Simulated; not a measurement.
Cd₃Ga: from a trial structure to a relaxed crystal

Computed with an electronic-structure code, DFT PBE, scalar-relativistic, plane waves, PAW. Cutoff 420 eV, Γ-centred k mesh, Gaussian smearing, no spin polarisation in the final step.

Cd₃Ga was placed on the AlF3 structure type (R-3c, No. 167), with Ga in place of Al, Cd in place of F, at a guessed volume.

```yaml
crystal:
  lattice:
    - [3.11402, 1.79788, 5.24053]
    - [-3.11402, 1.79788, 5.24053]
    - [0.00000, -3.59576, 5.24053]
  atoms:
    - { symbol: Cd, position: [0.17750, 0.32250, 0.75000] }
    - { symbol: Cd, position: [0.75000, 0.17750, 0.32250] }
    - { symbol: Cd, position: [0.32250, 0.75000, 0.17750] }
    - { symbol: Cd, position: [0.82250, 0.67750, 0.25000] }
    - { symbol: Cd, position: [0.25000, 0.82250, 0.67750] }
    - { symbol: Cd, position: [0.67750, 0.25000, 0.82250] }
    - { symbol: Ga, position: [0.50000, 0.50000, 0.50000] }
    - { symbol: Ga, position: [0.00000, 0.00000, 0.00000] }
```

Cell and atoms relax at zero pressure; the relaxation can't lower the symmetry of the start. After a coarse first stage the cell is made exact in the group found at 0.06 Å.

Formation energies are uncorrected and refer to the elements' standard structures at the same level.

(1) Describe the relaxed structure.

(2) What are its volume, energy, density and gap?

Results:

(1) It keeps R-3c (No. 167), but not the shape of the type it started on. Conventional cell: a = 5.926 Å, c = 20.819 Å. Around Cd lie 2 Ga at 2.73 Å and 2 Cd at 2.99 Å; Ga is coordinated by 6 Cd at 2.73 Å.

```xyz
8
Lattice="2.9630 1.7107 6.9396 -2.9630 1.7107 6.9396 0.0000 -3.4214 6.9396" Properties=species:S:1:pos:R:3 pbc="T T T"
Cd   -1.2356   -1.7107    8.6745
Cd    2.0993   -0.2147    8.6745
Cd   -0.8637    1.9254    8.6745
Cd    1.2356    1.7107   12.1443
Cd   -2.0993    0.2147   12.1443
Cd    0.8637   -1.9254   12.1443
Ga    0.0000    0.0000   10.4094
Ga    0.0000    0.0000    0.0000
```

(2) The volume per atom is 26.38 Å³ and the density is 6.40 g/cm³. The energy over the elements is 0.15 eV/atom and the gap on the 9×9×9 mesh is 0 eV (a metal).

The final run used a 9×9×9 mesh on its 8-atom cell and 0.10 eV smearing. For metals, differences of a few meV/atom aren't resolved. A structure relaxed within its symmetry needn't be a true minimum. The steps took roughly 17 core-minutes in all.